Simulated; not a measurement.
Input file:

```yaml
crystal:
  periodic: [false, false, false]
  atoms:
    - {symbol: C, position_ang: [0.000000, 0.013962, 2.143144]}
    - {symbol: B, position_ang: [0.000000, 0.080821, 0.748773]}
    - {symbol: Si, position_ang: [0.000000, -0.087981, -1.155894]}
    - {symbol: H, position_ang: [0.000000, 1.418282, -1.360996]}
basis:
  gaussian: {orbitals: cc-pVDZ, point_charges: [{charge: -1.00, position_ang: [3.978, 0.938, 0.121]}]}
total_charge: 1
magnetization: {spin_polarized: false, initial_magnetization: 1}
correlation: {active_space: {ras: {orbitals: [5, 1, 38], electrons: 11, max_holes: 2, max_particles: 2}, fixed_orbitals: true}}
```

```sh
$ dft run in.yaml --threads 1 --pin off --events-out ev --progress --plain --max-ram 2393MiB
```

Output:

```
494 factors; integrals over basis functions are off by at most 1.3e-3 eV
mean field evaluation 1: about -9555.9248 eV, gradient 4.2e1 eV
mean field evaluation 2: about -9555.9284 eV, gradient 4.2e1 eV
mean field evaluation 4: about -9565.9590 eV, gradient 7.7e0 eV
mean field evaluation 8: about -9567.4447 eV, gradient 1.1e0 eV
mean field evaluation 16: about -9567.5104 eV, gradient 1.1e-4 eV
mean field evaluation 32: about -9566.0129 eV, gradient 6.4e0 eV
mean field evaluation 64: about -9566.8962 eV, gradient 2.3e0 eV
mean field evaluation 96: about -9567.9056 eV, gradient 1.2e-1 eV
mean field evaluation 128: about -9567.8542 eV, gradient 2.0e0 eV
mean field evaluation 160: about -9567.2014 eV, gradient 2.3e-1 eV
mean field evaluation 192: about -9567.5052 eV, gradient 3.5e-1 eV
mean field -9567.90716111 eV, -351.6141028105 hartree, gradient 1.4e-6 eV, S^2 0.750000; 19 other end points of the search recorded, 0 dependent functions left out
reference -9567.90716111 eV, -351.6141028105 hartree; 13, 12 occupied and 38, 39 virtual orbitals, 494 factors
state -9574.17130817 eV, -351.8443059689 hartree
Total energy: -9574.17130817 eV, -351.8443059689 hartree
```

Natural occupations: 1.9717 1.9683 1.9531 1.9443 1.9169 0.9876 0.0625 0.0314 0.0282 0.0199 0.0185 0.0177 0.0119 0.0077 0.0076 0.0069 0.0054 0.0054 0.0043 0.0037 0.0035 0.0029 0.0029 0.0026.

Ran on 1 thread of Arm Neoverse V2, shared host: 6.5 s wall, 0.22 GiB peak host memory.
